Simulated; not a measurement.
A made-up structure of C₃H₅N, closed shell:

```xyz
9
angstrom
C -1.0188 0.4481 -0.3703
N -0.2992 -0.4225 0.5572
C 0.9687 -0.9671 0.0019
C 1.1024 0.0058 0.8114
H -0.3566 0.9539 -1.0878
H -0.3334 -1.3231 1.0350
H -1.7505 -0.1471 -0.9236
H 1.2889 -1.7779 -0.6265
H 1.6298 0.7024 1.4370
```

It is relaxed with PBE-D4/def2-SVP and then PBE0-D4/def2-TZVP. Atoms count as bonded within 1.22 times the sum of their covalent radii (H–H: 0.88 Å). The end point is not checked to be a true minimum.

Problem. Does its bonding change? (A judgement: the text doesn't fix the answer.)

Solution. The calculation gives: No: no bond forms or breaks.

Where it ends: The first stage lowers the energy by 1.77 eV in 10 steps. It ends as C₃H₅N ([CH2][NH]1[CH][CH]1):
```
9
angstrom
C -0.8228 0.2532 -0.4106
N -0.2123 -0.6136 0.4821
C 1.1188 -1.1541 0.1178
C 1.0963 -0.1754 1.0142
H -0.1660 0.6882 -1.1460
H -0.7973 -1.1748 1.0865
H -1.8859 0.1480 -0.5616
H 1.4849 -1.3564 -0.8867
H 1.4155 0.8574 1.1384
```

Labels in which every atom is bracketed show which atoms are joined, not bond orders.

For scale, one of the runs: PBE0-D4/def2-TZVP relaxation, 154 basis functions, launched by `dft run in.yaml --threads 2 --pin off --events-out ev --progress --plain --max-ram 4352MiB`. Hardware: 2 CPU threads of an Arm Neoverse V2, shared host. Wall time about 36 s.
